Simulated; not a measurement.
Seven cases of atomisation energy of first-row species (electronic energies, kcal/mol); geometries: B3LYP-D3(BJ)/def2-TZVP. The cases were drawn at random from those of this class that have a high level and all functionals, leaving out states under which another spin lies or may lie. Left out are anions, K, Ca, elements past Kr, ionisation of Li, Na and Mg, pi-pi* triplets of linear molecules and other triplets made from a closed-shell parent. Runs that doubt their state, and full CI more than 15 mEh from coupled cluster, are set aside; a case stays where another high level and all functionals remain. AFQMC serves as high level only in triple zeta or larger, with a steady walk, a bar under 0.8 kcal/mol and agreement with other high levels or trials where they ran; where none ran, an unstable determinant or (outside 3d species) a high T1 diagnostic also bars it, so strongly correlated cases are thinned. No case was kept or dropped by the size of a functional's miss. High levels with a bar over 0.5 kcal/mol are left out too, and the seventh case lies inside the range of the six. Affinities count positive where energy is released, gaps as the second state minus the first. PBE is by the program in def2-TZVPD. High levels: P = CCSD(T)/CBS(cc-pVQZ,cc-pV5Z) + [CCSDT(Q) - CCSD(T)]/cc-pVDZ + core + X2C; Q = CCSD(T)/CBS(cc-pVQZ,cc-pV5Z) + [CCSDT(Q) - CCSD(T)]/cc-pVTZ + [CCSDTQ - CCSDT(Q)]/cc-pVDZ + core + X2C; R = CCSD(T)/CBS(cc-pVQZ,cc-pV5Z) + [CCSDT(Q) - CCSD(T)]/cc-pVTZ + core + X2C; S = CCSD(T)/CBS(cc-pVTZ,cc-pVQZ) + [CCSDT(Q) - CCSD(T)]/cc-pVDZ + core + X2C. Radicals and triplets start from unrestricted determinants; spin-orbit coupling is neglected. CBS(X,Y): correlation extrapolated as X^-3, Hartree-Fock from the larger set (Q,5: extrapolated as (X+1)exp(-9√X)). A bracket is a step between two methods taken in the basis named. The functionals are non-relativistic, so their misses hold any scalar relativity. 'core' is core correlation in cc-pwCVTZ, 'X2C' scalar relativity in cc-pVTZ-DK, both at CCSD(T). Where a partner has so few electrons that a lower coupled-cluster level is exact, that level stands in. The restricted determinant of CF2 (F[C]F, singlet) is unstable towards broken spin symmetry in at least one set run.

```csv
case,PBE,level,high level
C3H8O2 (SMILES C(OC)OC),1208.2,S,1189.1
C2H3F (SMILES C(F)=C),589.3,P,573.9
C4H8 (SMILES C(/C)=C\C),1174.2,S,1159.5
"HBOF (SMILES [O]BF, doublet)",390.5,R,375.5
CF2 (SMILES F[C]F),276.2,Q,258.6
"CHF2 (SMILES F[CH]F, doublet)",347.7,P,329.3
C2H4O2 (SMILES O=C(C)O),826.7,S,withheld
```

### Question
Fit a straight line from PBE to the high level over the first six rows by least squares, predict the seventh, and compare with the calculation.

### Answer
Means: PBE 664.35, high level 647.65. Sxx = 887274, Sxy = 887313, slope 1.0000, intercept -16.70 kcal/mol; residual standard deviation 2.1 kcal/mol. Seventh row: 1.0000·(826.7) -16.70 = 810.0 kcal/mol. The calculation gave 804.7 kcal/mol: the line differs from it by +5.3, PBE itself by +22.0.
